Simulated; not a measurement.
# doublet C4H10OS+ at 4 levels

We compute a comparison of 4 runs (U-r2SCAN/6-31G*, U-revPBE/6-31G*, UPBE0/6-31G*, UCCSD/6-31G*) of doublet C4H10OS+. 

Program for the calculation: unnamed code.

55 further runs of the same task are left out: 55 set aside as unsound or not needed. Runs told in other sessions of the task aren't counted.

## (1) The structure to begin with

C4H10OS+ has 16 atoms, charge +1, and is taken as a doublet. As SMILES of the parent species, `CCS(=O)CC`. Geometry: relaxed at PBE0-D4/def2-TZVP. This is one conformer, not always the lowest. That shape belongs to the parent species and isn't relaxed for this state.

Bond lengths: C1–C2 1.513 Å, C2–S3 1.817 Å, S3–O4 1.486 Å, S3–C5 1.810 Å, C5–C6 1.515 Å, C1–H7 1.092 Å, C1–H8 1.091 Å, C1–H9 1.092 Å, C2–H10 1.093 Å, C2–H11 1.094 Å, C5–H12 1.094 Å, C5–H13 1.092 Å, C6–H14 1.092 Å, C6–H15 1.092 Å, C6–H16 1.091 Å. Some angles: C1–C2–S3 113.8°, C2–S3–O4 107.0°, C2–S3–C5 98.3°, O4–S3–C5 106.7°, S3–C5–C6 109.2°, C1–C2–H10 110.9°, C1–C2–H11 113.6°, S3–C2–H10 103.3°, S3–C2–H11 106.9°, C2–C1–H7 110.2°.

## (2) The energy at U-r2SCAN/6-31G(d) (spherical functions) (run 1)

File job.yaml:

```yaml
crystal:
  periodic: [false, false, false]
  atoms:
    - {symbol: C, position_ang: [-0.123020, 0.241500, 2.156020]}
    - {symbol: C, position_ang: [0.469190, -0.914860, 1.380160]}
    - {symbol: S, position_ang: [-0.259830, -1.142400, -0.268340]}
    - {symbol: O, position_ang: [-1.728310, -0.972440, -0.119940]}
    - {symbol: C, position_ang: [0.362620, 0.371380, -1.040950]}
    - {symbol: C, position_ang: [-0.193760, 0.479470, -2.445930]}
    - {symbol: H, position_ang: [0.152180, 0.168120, 3.210080]}
    - {symbol: H, position_ang: [0.227550, 1.207140, 1.789040]}
    - {symbol: H, position_ang: [-1.212030, 0.218420, 2.081640]}
    - {symbol: H, position_ang: [0.263620, -1.865280, 1.879430]}
    - {symbol: H, position_ang: [1.551920, -0.842030, 1.242500]}
    - {symbol: H, position_ang: [1.454880, 0.306550, -1.032990]}
    - {symbol: H, position_ang: [0.046800, 1.214980, -0.423520]}
    - {symbol: H, position_ang: [0.137910, 1.406740, -2.917150]}
    - {symbol: H, position_ang: [0.134950, -0.355450, -3.069080]}
    - {symbol: H, position_ang: [-1.284680, 0.478150, -2.420960]}
basis:
  gaussian:
    orbitals: 6-31G_st_-spherical.json
accuracy: high
output: {orbitals: {seedname: orbitals}}
magnetization:
  spin_polarized: true
  initial_magnetization: 1
hamiltonian:
  xc: r2scan
total_charge: 1
```

The basis set 6-31G* is read from a file made from the Basis Set Exchange's data (not shown).

Started as:

```
$ dft run job.yaml --threads 1 --pin off --max-ram 3480MiB --events-out events.jsonl --progress --plain --runs-dir runs
```

The program printed:

```text
Warning: RAYON_NUM_THREADS=1 ignored (pool sized by the plan → 1); use --threads N
Functional definition: r2SCAN
  name "r2SCAN"
  parameter k0 = 0.174
  parameter k1 = 0.065
  parameter a1 = 4.9479
  exchange = r2scan_x(k0 = k0, k1 = k1, a1 = a1)
  correlation = r2scan_c
2736 factors; integrals over basis functions are off by at most 9.3e-9 eV
mean field evaluation 1: about -17158.9425 eV, gradient 6.7e1 eV
mean field evaluation 2: about -17103.3677 eV, gradient 1.3e2 eV
mean field evaluation 4: about -17178.2723 eV, gradient 1.4e1 eV
mean field evaluation 8: about -17179.1074 eV, gradient 7.0e-1 eV
mean field evaluation 16: about -17179.0928 eV, gradient 7.9e-4 eV
mean field evaluation 32: about -17177.4756 eV, gradient 7.4e0 eV
mean field -17179.09279357 eV, -631.3200157562 hartree, gradient 9.5e-8 eV, S^2 0.755101; 3 other end points of the search recorded, 0 dependent functions left out
reference -17179.09279495 eV, -631.3200158071 hartree; 29, 28 occupied and 79, 80 virtual orbitals, 2736 factors
Total energy: -17179.09279495 eV, -631.3200158071 hartree
```

Wall time 24 s (1 thread of Intel Xeon 6975P-C (Granite Rapids), shared host); peak memory 0.67 GiB.

## (3) The energy at U-revPBE/6-31G(d) (spherical functions) (run 2)

File in.yaml:

```yaml
crystal:
  periodic: [false, false, false]
  atoms:
    - {symbol: C, position_ang: [-0.123020, 0.241500, 2.156020]}
    - {symbol: C, position_ang: [0.469190, -0.914860, 1.380160]}
    - {symbol: S, position_ang: [-0.259830, -1.142400, -0.268340]}
    - {symbol: O, position_ang: [-1.728310, -0.972440, -0.119940]}
    - {symbol: C, position_ang: [0.362620, 0.371380, -1.040950]}
    - {symbol: C, position_ang: [-0.193760, 0.479470, -2.445930]}
    - {symbol: H, position_ang: [0.152180, 0.168120, 3.210080]}
    - {symbol: H, position_ang: [0.227550, 1.207140, 1.789040]}
    - {symbol: H, position_ang: [-1.212030, 0.218420, 2.081640]}
    - {symbol: H, position_ang: [0.263620, -1.865280, 1.879430]}
    - {symbol: H, position_ang: [1.551920, -0.842030, 1.242500]}
    - {symbol: H, position_ang: [1.454880, 0.306550, -1.032990]}
    - {symbol: H, position_ang: [0.046800, 1.214980, -0.423520]}
    - {symbol: H, position_ang: [0.137910, 1.406740, -2.917150]}
    - {symbol: H, position_ang: [0.134950, -0.355450, -3.069080]}
    - {symbol: H, position_ang: [-1.284680, 0.478150, -2.420960]}
basis:
  gaussian: {orbitals: 6-31G_st_-spherical.json}
total_charge: 1
magnetization: {spin_polarized: true, initial_magnetization: 1}
hamiltonian: {xc: {name: revPBE}}
accuracy: high
output: {orbitals: {seedname: orbitals}}
```

The basis set 6-31G* is read from a file made from the Basis Set Exchange's data (not shown).

Started as:

```
$ dft run in.yaml --threads 1 --pin off --max-ram 3480MiB --events-out events.jsonl --progress --plain --runs-dir runs
```

The program printed:

```text
Warning: RAYON_NUM_THREADS=1 ignored (pool sized by the plan → 1); use --threads N
Functional definition: revPBE
  name "revPBE"
  parameter kappa = 1.245
  parameter beta = 0.06672455060314922
  exchange = pbe_x(kappa = kappa, mu = beta*pi^2/3)
  correlation = pbe_c(beta = beta)
2736 factors; integrals over basis functions are off by at most 9.3e-9 eV
mean field evaluation 1: about -17156.4113 eV, gradient 7.2e1 eV
mean field evaluation 2: about -17076.3958 eV, gradient 1.5e2 eV
mean field evaluation 4: about -17178.6117 eV, gradient 1.7e1 eV
mean field evaluation 8: about -17179.7807 eV, gradient 3.1e-1 eV
mean field evaluation 16: about -17179.7559 eV, gradient 3.7e-4 eV
mean field evaluation 32: about -17177.3960 eV, gradient 5.0e0 eV
mean field -17179.75585773 eV, -631.3443829150 hartree, gradient 3.8e-8 eV, S^2 0.752320; 2 other end points of the search recorded, 0 dependent functions left out
reference -17179.75586121 eV, -631.3443830427 hartree; 29, 28 occupied and 79, 80 virtual orbitals, 2736 factors
Total energy: -17179.75586121 eV, -631.3443830427 hartree
```

Wall time 13 s (1 thread of Intel Xeon 6975P-C (Granite Rapids), shared host); peak memory 0.46 GiB.

Run 3 isn't shown in full; the table further down has it.

## (4) A single-point energy at UCCSD/6-31G(d) (spherical functions) (run 4)

File input.yaml:

```yaml
basis:
  gaussian:
    orbitals: 6-31G_st_-spherical.json
crystal:
  periodic: [false, false, false]
  atoms:
    - {symbol: C, position_ang: [-0.123020, 0.241500, 2.156020]}
    - {symbol: C, position_ang: [0.469190, -0.914860, 1.380160]}
    - {symbol: S, position_ang: [-0.259830, -1.142400, -0.268340]}
    - {symbol: O, position_ang: [-1.728310, -0.972440, -0.119940]}
    - {symbol: C, position_ang: [0.362620, 0.371380, -1.040950]}
    - {symbol: C, position_ang: [-0.193760, 0.479470, -2.445930]}
    - {symbol: H, position_ang: [0.152180, 0.168120, 3.210080]}
    - {symbol: H, position_ang: [0.227550, 1.207140, 1.789040]}
    - {symbol: H, position_ang: [-1.212030, 0.218420, 2.081640]}
    - {symbol: H, position_ang: [0.263620, -1.865280, 1.879430]}
    - {symbol: H, position_ang: [1.551920, -0.842030, 1.242500]}
    - {symbol: H, position_ang: [1.454880, 0.306550, -1.032990]}
    - {symbol: H, position_ang: [0.046800, 1.214980, -0.423520]}
    - {symbol: H, position_ang: [0.137910, 1.406740, -2.917150]}
    - {symbol: H, position_ang: [0.134950, -0.355450, -3.069080]}
    - {symbol: H, position_ang: [-1.284680, 0.478150, -2.420960]}
total_charge: 1
magnetization:
  spin_polarized: true
  initial_magnetization: 1
correlation:
  method: ccsd
  frozen_orbitals: {C: 1, H: 0, O: 1, S: 5}
accuracy: high
scf:
  omitted_lower_state_checks: [cluster_reference, increment]
```

The basis set 6-31G* is read from a file made from the Basis Set Exchange's data (not shown).

Started as:

```
$ dft run input.yaml --threads 1 --pin off --max-ram 3480MiB --events-out events.jsonl --progress --plain --runs-dir runs
```

The program printed:

```text
Warning: RAYON_NUM_THREADS=1 ignored (pool sized by the plan → 1); use --threads N
[... 12 lines left out ...]
10 core orbitals not correlated: weight in the atoms' cores, before any rotation towards them, 1.000 or more for the frozen orbitals, at most 0.000 for the correlated occupied ones
[... 33 lines left out ...]
Total energy: -17148.61092656 eV, -630.1998278050 hartree
Checks for a lower state left out: cluster_reference, increment
```

Wall time 2.2 min (1 thread of Intel Xeon 6975P-C (Granite Rapids), shared host); peak memory 2.2 GiB.

## (5) The series

```
run                                  level  frozen core orbitals  energy (Eh)  HOMO energy (eV)  LUMO energy (eV)   ⟨S²⟩  wall time
  1  U-r2SCAN/6-31G* (spherical functions)                     –  -631.320016            -13.12            -11.44  0.755       24 s
  2  U-revPBE/6-31G* (spherical functions)                     –  -631.344383            -12.71            -11.51  0.752       13 s
  3     UPBE0/6-31G* (spherical functions)                     –  -631.072640            -14.28            -10.52  0.756       20 s
  4     UCCSD/6-31G* (spherical functions)                    10  -630.199828                 –                 –  0.771    2.2 min
```

## (6) Outcome

| quantity | value |
| --- | --- |
| run 4: total energy | -630.19983 Eh |
| run 4: correlation energy (10 core orbitals frozen) | -864.6 mEh |
| run 4: ⟨S²⟩ of the reference determinant | 0.771 |
| run 4: T1 diagnostic | 0.028 |

**Reading.** Totals of different functionals can't be ranked against each other. All runs together took 3.1 min, the longest 2.2 min.
